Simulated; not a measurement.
OSi, SMILES `[O+]#[Si-]` (excited triplet) (charge 0, multiplicity 3). This triplet is an excited state, 3.87 eV above the relaxed singlet at the level frozen-core full CI/6-31g.

Cartesian coordinates (Å):
SMILES: [O+]#[Si-]
```xyz
2

O      0.7870     0.0000     0.0000
Si    -0.7870     0.0000     0.0000
```
Charge 0, spin multiplicity 3.

Frozen-core energies in 6-31g from the program at a geometry from B3LYP-D3(BJ)/def2-TZVP; the HF reference has <S^2> = 2.02 and the T1 diagnostic is 0.085. This unrestricted reference, used for MP2 and the coupled-cluster levels, is not the lowest HF solution: full CI was run from a spin-pure reference that lies lower, at -363.61261 Ha.

```csv
level,energy (Ha)
HF,-363.58869
MP2,-363.72520
CCSD,-363.75337
CCSD(T),-363.75863
```

**Question.** Estimate the energies of CCSDT, CCSDT(Q) and full CI, and give each level's error against full CI.

**Answer.** 
```json
[
 {"level": "MP2", "energy (Ha)": "-363.72520", "error against full CI (mHa)": "36.51"},
 {"level": "CCSD", "energy (Ha)": "-363.75337", "error against full CI (mHa)": "8.33"},
 {"level": "CCSD(T)", "energy (Ha)": "-363.75863", "error against full CI (mHa)": "3.07"},
 {"level": "CCSDT", "energy (Ha)": "-363.76064", "error against full CI (mHa)": "1.07"},
 {"level": "CCSDT(Q)", "energy (Ha)": "-363.76223", "error against full CI (mHa)": "-0.53"},
 {"level": "full CI", "energy (Ha)": "-363.76171", "error against full CI (mHa)": "0.00"}
]
```
